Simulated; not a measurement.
## A reaction path, image by image

C2H4F2, closed shell, from C₂H₄F₂ (CC(F)F) to a complex of C₂H₃F (C=CF) + HF; PBE0-D4/def2-SVP. Settings:

```yaml
hamiltonian: {xc: pbe0, dispersion: d4}
neb:
  images: 7
  climbing: true
  max_iterations: 60
  initial_path: linear
```

First end:

F1  (-1.261, -0.952, -0.697)
C2  (-0.350, 0.056, -0.620)
F3  (0.534, -0.128, -1.637)
H4  (-0.881, 0.995, -0.811)
C5  (0.359, 0.015, 0.698)
H6  (1.099, 0.815, 0.746)
H7  (-0.359, 0.146, 1.509)
H8  (0.860, -0.947, 0.811)
(Å)

Second end:

F1  (-0.864, -2.258, 0.057)
C2  (0.008, 0.745, -0.594)
F3  (0.854, 0.695, -1.618)
H4  (-0.991, 1.036, -0.899)
C5  (0.382, 0.465, 0.643)
H6  (1.404, 0.195, 0.877)
H7  (-0.341, 0.546, 1.444)
H8  (-0.451, -1.424, 0.090)
(Å)

The ends were relaxed with PBE0-D4 in triple zeta, so they are not quite minima here (largest force components 0.56 and 0.60 eV/Å).

Energies along the converged band: It took 16 iterations. Path lengths are measured after rigid turns and shifts between images are taken out.
```json
{"image": "0", "path length (Å)": "0.00", "energy (kJ/mol)": "0.0"}
{"image": "1", "path length (Å)": "0.55", "energy (kJ/mol)": "4.2"}
{"image": "2", "path length (Å)": "1.10", "energy (kJ/mol)": "13.0"}
{"image": "3", "path length (Å)": "1.66", "energy (kJ/mol)": "86.1"}
{"image": "4 (climbing)", "path length (Å)": "2.21", "energy (kJ/mol)": "288.2"}
{"image": "5", "path length (Å)": "2.79", "energy (kJ/mol)": "151.3"}
{"image": "6", "path length (Å)": "3.38", "energy (kJ/mol)": "131.3"}
{"image": "7", "path length (Å)": "3.97", "energy (kJ/mol)": "130.5"}
{"image": "8", "path length (Å)": "4.56", "energy (kJ/mol)": "132.7"}
```
Energies count from the first end.

The images between the ends:
Image 1:
```json
{"atom": "F1", "x (Å)": "-1.0709", "y (Å)": "-1.1008", "z (Å)": "-0.7864"}
{"atom": "C2", "x (Å)": "-0.3510", "y (Å)": "0.0355", "z (Å)": "-0.6302"}
{"atom": "F3", "x (Å)": "0.5568", "y (Å)": "0.0818", "z (Å)": "-1.6338"}
{"atom": "H4", "x (Å)": "-1.0425", "y (Å)": "0.8869", "z (Å)": "-0.7641"}
{"atom": "C5", "x (Å)": "0.3437", "y (Å)": "0.0297", "z (Å)": "0.7052"}
{"atom": "H6", "x (Å)": "1.2293", "y (Å)": "0.6777", "z (Å)": "0.6690"}
{"atom": "H7", "x (Å)": "-0.3251", "y (Å)": "0.3856", "z (Å)": "1.5004"}
{"atom": "H8", "x (Å)": "0.6596", "y (Å)": "-0.9963", "z (Å)": "0.9398"}
```

Image 2:
```json
{"atom": "F1", "x (Å)": "-0.8455", "y (Å)": "-1.2152", "z (Å)": "-0.8638"}
{"atom": "C2", "x (Å)": "-0.3392", "y (Å)": "0.0228", "z (Å)": "-0.6402"}
{"atom": "F3", "x (Å)": "0.5596", "y (Å)": "0.2746", "z (Å)": "-1.6202"}
{"atom": "H4", "x (Å)": "-1.1705", "y (Å)": "0.7404", "z (Å)": "-0.7576"}
{"atom": "C5", "x (Å)": "0.3230", "y (Å)": "0.0542", "z (Å)": "0.7192"}
{"atom": "H6", "x (Å)": "1.3256", "y (Å)": "0.4972", "z (Å)": "0.6527"}
{"atom": "H7", "x (Å)": "-0.2678", "y (Å)": "0.6128", "z (Å)": "1.4577"}
{"atom": "H8", "x (Å)": "0.4147", "y (Å)": "-0.9869", "z (Å)": "1.0523"}
```

Image 3:
```json
{"atom": "F1", "x (Å)": "-0.6504", "y (Å)": "-1.3142", "z (Å)": "-0.6939"}
{"atom": "C2", "x (Å)": "-0.2809", "y (Å)": "0.0822", "z (Å)": "-0.6342"}
{"atom": "F3", "x (Å)": "0.5883", "y (Å)": "0.3063", "z (Å)": "-1.6224"}
{"atom": "H4", "x (Å)": "-1.2246", "y (Å)": "0.6096", "z (Å)": "-0.8268"}
{"atom": "C5", "x (Å)": "0.3171", "y (Å)": "0.1581", "z (Å)": "0.7324"}
{"atom": "H6", "x (Å)": "1.3944", "y (Å)": "0.3818", "z (Å)": "0.7710"}
{"atom": "H7", "x (Å)": "-0.2612", "y (Å)": "0.7093", "z (Å)": "1.4864"}
{"atom": "H8", "x (Å)": "0.1173", "y (Å)": "-0.9331", "z (Å)": "0.7874"}
```

Image 4:
```json
{"atom": "F1", "x (Å)": "-0.6298", "y (Å)": "-1.5304", "z (Å)": "-0.4881"}
{"atom": "C2", "x (Å)": "-0.1777", "y (Å)": "0.2999", "z (Å)": "-0.5854"}
{"atom": "F3", "x (Å)": "0.6365", "y (Å)": "0.2841", "z (Å)": "-1.5993"}
{"atom": "H4", "x (Å)": "-1.2020", "y (Å)": "0.5761", "z (Å)": "-0.8539"}
{"atom": "C5", "x (Å)": "0.3276", "y (Å)": "0.2812", "z (Å)": "0.7213"}
{"atom": "H6", "x (Å)": "1.4121", "y (Å)": "0.3603", "z (Å)": "0.8307"}
{"atom": "H7", "x (Å)": "-0.2996", "y (Å)": "0.7164", "z (Å)": "1.5021"}
{"atom": "H8", "x (Å)": "-0.0670", "y (Å)": "-0.9877", "z (Å)": "0.4725"}
```

Image 5:
```json
{"atom": "F1", "x (Å)": "-0.6635", "y (Å)": "-1.8125", "z (Å)": "-0.3483"}
{"atom": "C2", "x (Å)": "-0.0990", "y (Å)": "0.5196", "z (Å)": "-0.5603"}
{"atom": "F3", "x (Å)": "0.6858", "y (Å)": "0.3108", "z (Å)": "-1.5958"}
{"atom": "H4", "x (Å)": "-1.1475", "y (Å)": "0.6506", "z (Å)": "-0.8477"}
{"atom": "C5", "x (Å)": "0.3598", "y (Å)": "0.4985", "z (Å)": "0.6925"}
{"atom": "H6", "x (Å)": "1.4224", "y (Å)": "0.3402", "z (Å)": "0.8847"}
{"atom": "H7", "x (Å)": "-0.3174", "y (Å)": "0.7136", "z (Å)": "1.5188"}
{"atom": "H8", "x (Å)": "-0.2405", "y (Å)": "-1.2208", "z (Å)": "0.2560"}
```

Image 6:
```json
{"atom": "F1", "x (Å)": "-0.8592", "y (Å)": "-2.1254", "z (Å)": "-0.1446"}
{"atom": "C2", "x (Å)": "-0.0290", "y (Å)": "0.6352", "z (Å)": "-0.5838"}
{"atom": "F3", "x (Å)": "0.7889", "y (Å)": "0.5379", "z (Å)": "-1.6167"}
{"atom": "H4", "x (Å)": "-1.0715", "y (Å)": "0.7856", "z (Å)": "-0.8835"}
{"atom": "C5", "x (Å)": "0.3927", "y (Å)": "0.5381", "z (Å)": "0.6747"}
{"atom": "H6", "x (Å)": "1.4509", "y (Å)": "0.3923", "z (Å)": "0.9042"}
{"atom": "H7", "x (Å)": "-0.3226", "y (Å)": "0.6459", "z (Å)": "1.4913"}
{"atom": "H8", "x (Å)": "-0.3501", "y (Å)": "-1.4096", "z (Å)": "0.1584"}
```

Image 7:
```json
{"atom": "F1", "x (Å)": "-1.0969", "y (Å)": "-2.0560", "z (Å)": "0.1032"}
{"atom": "C2", "x (Å)": "0.0371", "y (Å)": "0.6718", "z (Å)": "-0.6227"}
{"atom": "F3", "x (Å)": "0.9002", "y (Å)": "0.8414", "z (Å)": "-1.6097"}
{"atom": "H4", "x (Å)": "-1.0040", "y (Å)": "0.7075", "z (Å)": "-0.9608"}
{"atom": "C5", "x (Å)": "0.4189", "y (Å)": "0.4742", "z (Å)": "0.6366"}
{"atom": "H6", "x (Å)": "1.4761", "y (Å)": "0.4538", "z (Å)": "0.9105"}
{"atom": "H7", "x (Å)": "-0.3396", "y (Å)": "0.3597", "z (Å)": "1.4123"}
{"atom": "H8", "x (Å)": "-0.3920", "y (Å)": "-1.4524", "z (Å)": "0.1306"}
```

The band counts as converged below 0.05 eV/Å. The run took about 4.8 min on 2 CPU threads of an Arm Neoverse N1 (shared host).
